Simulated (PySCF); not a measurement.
A GIAO shielding run with PySCF 2.14.0 with density-fitted response routines (density fitting, non-relativistic, gas phase) on `C(C#N)/C=C\[O-]`, [C₄H₄NO]-:

```
$ OMP_NUM_THREADS=1 python probes_run.py task.json out

{"job": {"kind": "nmr", "xc": "PBE0", "basis": "pcSseg-1"}, "charge": -1, "multiplicity": 1}
N     -2.309150     1.669076    -0.507025
C     -1.686694     0.722963    -0.296380
C     -0.854534    -0.393176     0.034661
C      0.480129     0.121230     0.515890
C      1.615897    -0.196290    -0.164968
O      1.743103    -0.921615    -1.185248
H     -1.379803    -1.023998     0.772562
H     -0.647836    -0.985160    -0.863405
H      0.496001     0.772886     1.379474
H      2.551769     0.238739     0.291911
```

Hardware: 1 thread of an Intel Xeon Platinum 8488C, shared host. The job also computes population analyses, field gradients.

(1) How large is the calculation?

(2) How long does it take, and how much memory does it need?

Results:

(1) 44 electrons, 122 basis functions and 625 auxiliary functions.

(2) 13 s of wall time, with 15 SCF cycles and 5 response iterations; peak memory 0.53 GiB. Times on a shared host scatter by some tens of per cent.
